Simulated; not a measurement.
Nudged elastic band run: CH5BCl

The input (input.yaml):

```yaml
crystal:
  periodic: [false, false, false]
  atoms:
    - { symbol: B, position_ang: [0.173966, 0.004731, 0.453088] }
    - { symbol: H, position_ang: [-0.246921, -1.142301, 0.860695] }
    - { symbol: C, position_ang: [1.40052, 0.047945, -0.526182] }
    - { symbol: H, position_ang: [1.393482, -0.781274, -1.251229] }
    - { symbol: H, position_ang: [1.420029, 0.995676, -1.093541] }
    - { symbol: H, position_ang: [2.353447, 0.005263, 0.030979] }
    - { symbol: H, position_ang: [-0.969961, -0.361858, -0.01181] }
    - { symbol: Cl, position_ang: [-0.049962, 1.23172, 1.737202] }
magnetization:
  spin_polarized: true
  initial_magnetization: 1
basis:
  gaussian: { orbitals: def2-SVP }
hamiltonian:
  xc: b3lyp
  dispersion: d4
neb:
  order_check: false
  images: 9
  f_tol: 0.05
  max_iterations: 60
  spring: { min: 2.0, max: 10.0 }
  final_atoms:
    - { symbol: B, position_ang: [0.17825495, -0.0261769, 0.45814492] }
    - { symbol: H, position_ang: [-0.79561834, 0.79260409, 0.25168135] }
    - { symbol: C, position_ang: [1.40832339, 0.01594145, -0.51909378] }
    - { symbol: H, position_ang: [2.01129927, -0.90647156, -0.44172343] }
    - { symbol: H, position_ang: [1.1134287, 0.14270646, -1.57282944] }
    - { symbol: H, position_ang: [2.08740828, 0.84724573, -0.25634941] }
    - { symbol: H, position_ang: [-0.91487314, -0.58002024, 0.06186519] }
    - { symbol: Cl, position_ang: [0.38637689, -0.28592702, 2.21750661] }
  initial_path:
    images:
      - { positions_ang: [[0.173966, 0.004731, 0.453088], [-0.246921, -1.142301, 0.860695], [1.40052, 0.047945, -0.526182], [1.393482, -0.781274, -1.251229], [1.420029, 0.995676, -1.093541], [2.353447, 0.005263, 0.030979], [-0.969961, -0.361858, -0.01181], [-0.049962, 1.23172, 1.737202]] }
      - { positions_ang: [[0.13983468, 0.00306538, 0.35313181], [-0.21658805, -0.89923829, 0.96613313], [1.40849965, 0.0300447, -0.57073553], [1.47089582, -0.84386507, -1.16902486], [1.41028457, 0.87919464, -1.22664889], [2.3163341, 0.11017415, -0.0023056], [-0.97277819, -0.2972212, -0.15142932], [-0.08188259, 1.01774769, 2.00008127]] }
      - { positions_ang: [[0.10570335, 0.00139977, 0.25317562], [-0.18625509, -0.65617558, 1.07157126], [1.41647931, 0.01214441, -0.61528906], [1.54830964, -0.90645614, -1.08682073], [1.40054015, 0.76271328, -1.35975678], [2.27922119, 0.21508529, -0.0355902], [-0.97559537, -0.2325844, -0.29104865], [-0.11380318, 0.80377538, 2.26296054]] }
      - { positions_ang: [[0.07157203, -0.00026585, 0.15321943], [-0.15592214, -0.41311287, 1.17700939], [1.42445896, -0.00575589, -0.65984259], [1.62572346, -0.96904721, -1.00461659], [1.39079572, 0.64623191, -1.49286467], [2.24210829, 0.31999644, -0.0688748], [-0.97841256, -0.1679476, -0.43066797], [-0.14572377, 0.58980307, 2.52583981]] }
      - { positions_ang: [[0.0374407, -0.00193147, 0.05326323], [-0.12558918, -0.17005016, 1.28244752], [1.43243862, -0.02365619, -0.70439612], [1.70313729, -1.03163828, -0.92241245], [1.3810513, 0.52975055, -1.62597256], [2.20499538, 0.42490758, -0.10215939], [-0.98122975, -0.1033108, -0.5702873], [-0.17764436, 0.37583076, 2.78871908]] }
      - { positions_ang: [[0.00330938, -0.00359708, -0.04669296], [-0.09525623, 0.07301255, 1.38788565], [1.44041827, -0.04155649, -0.74894966], [1.78055111, -1.09422935, -0.84020831], [1.37130687, 0.41326919, -1.75908045], [2.16788248, 0.52981873, -0.13544399], [-0.98404694, -0.038674, -0.70990662], [-0.20956495, 0.16185845, 3.05159835]] }
      - { positions_ang: [[0.03829849, -0.00811305, 0.05427462], [-0.23532865, 0.21693086, 1.16064479], [1.4339993, -0.0300569, -0.70297848], [1.82670074, -1.05667779, -0.76051134], [1.31973124, 0.35915664, -1.72183025], [2.15178764, 0.59330413, -0.15962508], [-0.97021218, -0.14694325, -0.55555226], [-0.09037658, 0.07230135, 2.88478]] }
      - { positions_ang: [[0.07328761, -0.01262901, 0.15524219], [-0.37540107, 0.36084917, 0.93340393], [1.42758032, -0.01855731, -0.65700731], [1.87285037, -1.01912623, -0.68081436], [1.2681556, 0.3050441, -1.68458005], [2.1356928, 0.65678953, -0.18380616], [-0.95637742, -0.25521249, -0.4011979], [0.02881179, -0.01725574, 2.71796165]] }
      - { positions_ang: [[0.10827672, -0.01714497, 0.25620977], [-0.5154735, 0.50476748, 0.70616307], [1.42116134, -0.00705772, -0.61103613], [1.91900001, -0.98157468, -0.60111739], [1.21657997, 0.25093155, -1.64732984], [2.11959796, 0.72027493, -0.20798725], [-0.94254266, -0.36348174, -0.24684354], [0.14800015, -0.10681284, 2.5511433]] }
      - { positions_ang: [[0.14326584, -0.02166094, 0.35717734], [-0.65554592, 0.64868578, 0.47892221], [1.41474237, 0.00444186, -0.56506496], [1.96514964, -0.94402312, -0.52142041], [1.16500433, 0.196819, -1.61007964], [2.10350312, 0.78376033, -0.23216833], [-0.9287079, -0.47175099, -0.09248917], [0.26718852, -0.19636993, 2.38432496]] }
      - { positions_ang: [[0.17825495, -0.0261769, 0.45814492], [-0.79561834, 0.79260409, 0.25168135], [1.40832339, 0.01594145, -0.51909378], [2.01129927, -0.90647156, -0.44172343], [1.1134287, 0.14270646, -1.57282944], [2.08740828, 0.84724573, -0.25634941], [-0.91487314, -0.58002024, 0.06186519], [0.38637689, -0.28592702, 2.21750661]] }
```

Command:

```bash
$ dft run input.yaml --threads 2 --pin off --max-ram 3072MiB --backend cpu --events-out ev --progress --plain --runs-dir out
```

Output, in part (warnings, iteration lines, the closing report on the highest movable image, with atoms numbered from 0):

```
NEB end point (image 0): max|allowed force component| = 2.115e-3 eV/Å (the criterion of neb.relax_end_points is 1.000e-2)
NEB end point (image 10): max|allowed force component| = 2.840e-2 eV/Å (the criterion of neb.relax_end_points is 1.000e-2)
NEB iter   1: max|band force component| = 9.128e0 eV/Å  barrier→ = 3.0533 eV  barrier← = 3.0527 eV  Δτ_max = 0.1957 Å  (347 SCF iters)
NEB iter   2: max|band force component| = 2.810e0 eV/Å  barrier→ = 1.3108 eV  barrier← = 1.3102 eV  Δτ_max = 0.1545 Å  (311 SCF iters)
NEB iter   3: max|band force component| = 1.719e0 eV/Å  barrier→ = 1.0683 eV  barrier← = 1.0677 eV  Δτ_max = 0.1769 Å  (301 SCF iters)
NEB iter   4: max|band force component| = 8.274e-1 eV/Å  barrier→ = 1.0568 eV  barrier← = 1.0562 eV  Δτ_max = 0.0934 Å  (307 SCF iters)
NEB iter   5: max|band force component| = 2.696e-1 eV/Å  barrier→ = 1.0483 eV  barrier← = 1.0477 eV  CI = image 5  Δτ_max = 0.1023 Å  (304 SCF iters)
NEB iter   6: max|band force component| = 1.176e-1 eV/Å  barrier→ = 1.0491 eV  barrier← = 1.0485 eV  CI = image 5  Δτ_max = 0.0326 Å  (294 SCF iters)
NEB iter   7: max|band force component| = 6.943e-2 eV/Å  barrier→ = 1.0478 eV  barrier← = 1.0472 eV  CI = image 5  Δτ_max = 0.0528 Å  (279 SCF iters)
NEB iter   8: max|band force component| = 6.032e-2 eV/Å  barrier→ = 1.0469 eV  barrier← = 1.0463 eV  CI = image 5  Δτ_max = 0.0658 Å  (300 SCF iters)
NEB iter   9: max|band force component| = 7.267e-2 eV/Å  barrier→ = 1.0459 eV  barrier← = 1.0453 eV  CI = image 5  Δτ_max = 0.0331 Å  (296 SCF iters)
NEB iter  10: max|band force component| = 4.626e-1 eV/Å  barrier→ = 1.0456 eV  barrier← = 1.0450 eV  CI = image 5  Δτ_max = 0.0165 Å  (287 SCF iters)
NEB iter  11: max|band force component| = 1.722e-1 eV/Å  barrier→ = 1.0454 eV  barrier← = 1.0448 eV  CI = image 5  Δτ_max = 0.0328 Å  (262 SCF iters)
NEB iter  12: max|band force component| = 3.608e-1 eV/Å  barrier→ = 1.0454 eV  barrier← = 1.0448 eV  CI = image 5  Δτ_max = 0.0166 Å  (263 SCF iters)
NEB iter  13: max|band force component| = 8.197e-2 eV/Å  barrier→ = 1.0453 eV  barrier← = 1.0447 eV  CI = image 5  Δτ_max = 0.0330 Å  (252 SCF iters)
NEB iter  14: max|band force component| = 5.482e-2 eV/Å  barrier→ = 1.0453 eV  barrier← = 1.0447 eV  CI = image 5  Δτ_max = 0.0286 Å  (273 SCF iters)
NEB iter  15: max|band force component| = 5.177e-2 eV/Å  barrier→ = 1.0452 eV  barrier← = 1.0446 eV  CI = image 5  Δτ_max = 0.0082 Å  (262 SCF iters)
NEB iter  16: max|band force component| = 1.589e-2 eV/Å  barrier→ = 1.0452 eV  barrier← = 1.0446 eV  CI = image 5  Δτ_max = 0.0000 Å  (539 SCF iters)
Total energy: -14311.00672504 eV, -525.9197967963 hartree
Atom 0 at    -0.051065     0.014811    -0.112223 Å, force     0.001172    -0.010214    -0.001286 eV/Å
Atom 1 at    -0.219798     0.042312     1.158811 Å, force     0.000302     0.003469     0.001720 eV/Å
Atom 2 at     1.389652     0.028664    -0.653813 Å, force    -0.001777     0.002243    -0.001031 eV/Å
Atom 3 at     1.681652    -1.045559    -0.648254 Å, force    -0.000540     0.000707     0.000894 eV/Å
Atom 4 at     1.483083     0.374570    -1.695350 Å, force     0.000869     0.000213     0.000041 eV/Å
Atom 5 at     2.112958     0.540220    -0.001029 Å, force     0.000648     0.000374     0.000225 eV/Å
Atom 6 at    -1.078652    -0.085885    -0.734534 Å, force    -0.000447     0.003600     0.000223 eV/Å
Atom 7 at     0.156770     0.130770     2.885594 Å, force    -0.000227    -0.000393    -0.000786 eV/Å
Dipole moment:     0.140603    -0.050700    -0.597135 e Å
```

It converged. Another band between the same ends (9 images) ends at a top of the same energy, where a vibrational analysis finds 1 clearly imaginary mode.

Final band:

```tsv
image	path coordinate (Å)	energy (kJ/mol)
0	0.00	0.0
1	1.36	16.8
2	2.02	61.5
3	2.52	88.9
4	2.99	97.6
5	3.44	100.9
6	3.81	98.5
7	4.19	91.7
8	4.59	75.5
9	5.06	35.4
10	5.84	0.1
```

Time of the run: 7.4 min on 2 threads of Arm Neoverse N1 (shared host), peak memory 0.17 GiB.
